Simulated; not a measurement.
Results of LDA (PAW) for rock-salt HfN.

Run with plane-wave cutoff 520 eV, 16×16×16 k mesh, Fermi–Dirac smearing 0.1 eV, perturbation theory, force constants from a 4×4×4 q mesh, scalar-relativistic PAW data made under PBE.

Quasi-harmonic isothermal bulk modulus against temperature at zero pressure (zero-point motion included); the last value is withheld.

```json
[
 {"T (K)": "300", "isothermal bulk modulus (GPa)": "290.4"},
 {"T (K)": "400", "isothermal bulk modulus (GPa)": "286.9"},
 {"T (K)": "500", "isothermal bulk modulus (GPa)": "283.3"},
 {"T (K)": "600", "isothermal bulk modulus (GPa)": "279.6"},
 {"T (K)": "700", "isothermal bulk modulus (GPa)": "275.8"},
 {"T (K)": "800", "isothermal bulk modulus (GPa)": "?"}
]
```

Q: Fit a straight line to the rows shown and predict the value at 800 K.

A: Means: 500 K and 283.20 GPa. Σ(T − T̄)(y − ȳ) = -3650.0 and Σ(T − T̄)² = 100000, so the slope is -0.0365 GPa/K. At 800 K: 283.20 + (-0.0365) × 300 = 272.2 GPa. The run gives 272.0 GPa.

Anharmonicity beyond the change of volume is left out.
